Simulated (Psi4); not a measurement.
**SiHCl (SMILES [SiH]Cl): HF/3-21G**

Aim: the energy change on altering one bond length of SiHCl at HF/3-21G, from 2 runs. 

The calculation is run with Psi4 1.11.

2 further runs of the same task are left out: 2 that didn't finish.

**1. The molecule**

The species is SiHCl (3 atoms), meant as a singlet with charge 0. SMILES: `[SiH]Cl`. The coordinates come from a PBE0-D4/def2-TZVP relaxation.

Bond lengths: Si1–Cl2 2.077 Å, Si1–H3 1.529 Å. Angles: Cl2–Si1–H3 94.7°.

**2. A single-point energy at HF/3-21G**

The input, job.dat:

```
memory 2.2 GB

molecule m {
  0 1
  Si    -1.03613683     1.07897693    -0.44202584
  Cl     2.41019449     0.66673317     1.39127306
  H     -1.37407656    -1.74571010    -0.94924723
  units bohr
  symmetry c1
  no_reorient
  no_com
}

set {
  basis         3-21G
  puream        true
  e_convergence 1e-09
  d_convergence 1e-08
  scf_type      pk
}

energy_value, wavefunction = energy('scf', return_wfn=True)
```

Run with:

```console
$ psi4 -i job.dat -o job.out -n 1
```

job.out:

```text
[...]
  Running in c1 symmetry.
[...]
  Nuclear repulsion =   68.835516131216565
[...]
  Multiplicity = 1
[...]
  Nalpha       = 16
  Nbeta        = 16
[...]
    Number of basis functions: 28
[...]
   @RHF iter   1:  -745.25318595125236   -4.34966e-01   4.38776e-03 ADIIS/DIIS
[...]
   @RHF iter  10:  -745.26527989668091   -2.27374e-13   2.72138e-09 DIIS
[...]
    Orbital Energies [Eh]
    ---------------------
    Doubly Occupied:
       1A   -104.100516     2A    -68.367796     3A    -10.497165
       4A     -7.960235     5A     -7.956828     6A     -7.956106
       7A     -6.174826     8A     -4.266368     9A     -4.265042
      10A     -4.263371    11A     -1.112917    12A     -0.690995
      13A     -0.521168    14A     -0.481125    15A     -0.473511
      16A     -0.357818
[...]
  @RHF Final Energy:  -745.26527989668091
   => Energetics <=
    Nuclear Repulsion Energy =             68.8355161312165649
    One-Electron Energy =               -1169.3100132240906532
    Two-Electron Energy =                 355.2092171961932650
    Total Energy =                       -745.2652798966807950
[...]
 Multipole Moments:
 ------------------------------------------------------------------------------------
     Multipole            Electronic (a.u.)      Nuclear  (a.u.)        Total (a.u.)
 ------------------------------------------------------------------------------------
 L = 1.  Multiply by 2.5417464519 to convert [e a0] to [Debye]
 Dipole X            :        -25.9379510           25.0933142           -0.8446369
 Dipole Y            :        -24.8083526           24.6944308           -0.1139218
 Dipole Z            :        -16.9879104           16.5140330           -0.4738774
 Magnitude           :                                                    0.9751663
[...]
```

It took 4.8 s on 1 thread of Intel Xeon at 2.50GHz (Skylake/Cascade Lake), shared host; peak memory 0.18 GiB.

**3. The distorted shape: energy and forces at HF/3-21G**

The input, clhsi.xyz:

```xyz
3
ClHSi
Si    -1.095375     0.636410    -0.524930
Cl     1.275420     0.352820     0.736230
H     -1.274205    -0.858350    -0.793340
```

The input, calc.py:

```python
import psi4

psi4.set_memory('2200 MB')
psi4.set_num_threads(1)
psi4.core.set_output_file('output.dat', False)

with open('clhsi.xyz') as f:
    atoms = ''.join(f.readlines()[2:])
molecule = psi4.geometry('0 1\n' + atoms + 'symmetry c1')

psi4.set_options({
    'reference': 'rhf',
    'puream': True,
    'e_convergence': 1e-09,
    'd_convergence': 1e-08,
    'scf_type': 'pk',
})

energy_value = psi4.gradient("hf/3-21G")
print('gradient / Eh bohr^-1')
print(energy_value.np.round(6))
```

Run with:

```console
$ python calc.py
```

output.dat:

```text
[...]
  Running in c1 symmetry.
[...]
  Nuclear repulsion =   54.287710093059282
[...]
  Multiplicity = 1
[...]
  Nalpha       = 16
  Nbeta        = 16
[...]
    Number of basis functions: 28
[...]
   @RHF iter   1:  -745.20777153542303   -8.19444e-01   7.66550e-03 DIIS/ADIIS
[...]
   @RHF iter  11:  -745.24693410378916   -7.95808e-13   5.35854e-09 DIIS
[...]
    Orbital Energies [Eh]
    ---------------------
    Doubly Occupied:
       1A   -104.047154     2A    -68.423334     3A    -10.434979
       4A     -7.898030     5A     -7.895975     6A     -7.895702
       7A     -6.221751     8A     -4.312141     9A     -4.311206
      10A     -4.310200    11A     -0.999465    12A     -0.703002
      13A     -0.456112    14A     -0.406534    15A     -0.404669
      16A     -0.381978
[...]
  @RHF Final Energy:  -745.24693410378916
   => Energetics <=
    Nuclear Repulsion Energy =             54.2877100930592817
    One-Electron Energy =               -1140.8648267343774023
    Two-Electron Energy =                 341.3301825375289695
    Total Energy =                       -745.2469341037890445
[...]
 Multipole Moments:
 ------------------------------------------------------------------------------------
     Multipole            Electronic (a.u.)      Nuclear  (a.u.)        Total (a.u.)
 ------------------------------------------------------------------------------------
 L = 1.  Multiply by 2.5417464519 to convert [e a0] to [Debye]
 Dipole X            :          0.3656615           -2.7899898           -2.4243283
 Dipole Y            :          1.1445518           -1.1395461            0.0050057
 Dipole Z            :         -0.0000000           -0.0000000           -0.0000000
 Magnitude           :                                                    2.4243335
[...]
  -Total Gradient:
     Atom            X                  Y                   Z
    ------   -----------------  -----------------  -----------------
       1       -0.039735404533     0.004434028022     0.000000000000
       2        0.043939862180    -0.002515639382    -0.000000000000
       3       -0.004204457654    -0.001918388638    -0.000000000000
[...]
```

On the terminal:

```text
gradient / Eh bohr^-1
[[-0.039735  0.004434  0.      ]
 [ 0.04394  -0.002516 -0.      ]
 [-0.004204 -0.001918 -0.      ]]
```

It took 5.7 s on 1 thread of Intel Xeon at 2.50GHz (Skylake/Cascade Lake), shared host; peak memory 0.18 GiB.

**4. Outcome**

Level: HF/3-21G.

| quantity | value |
| --- | --- |
| first shape: total energy | -745.26528 Eh |
| first shape: dipole moment | 2.48 D |
| first shape: HOMO energy | -9.74 eV |
| first shape: LUMO energy | -0.20 eV |
| first shape: HOMO–LUMO gap | 9.53 eV |
| distorted shape: total energy | -745.24693 Eh |
| distorted shape: dipole moment | 6.16 D |
| distorted shape: HOMO energy | -10.39 eV |
| distorted shape: LUMO energy | -1.20 eV |
| distorted shape: HOMO–LUMO gap | 9.19 eV |
| distorted shape: largest force on an atom | 2.263 eV/Å |
| energy change with the Si1–Cl2 bond stretched from 2.077 to 2.700 Å | 0.499 eV |

With the Si1–Cl2 bond stretched from 2.077 to 2.700 Å the energy rises by 0.50 eV (48.2 kJ/mol). The first shape isn't relaxed at this level, so the change isn't measured from a minimum.
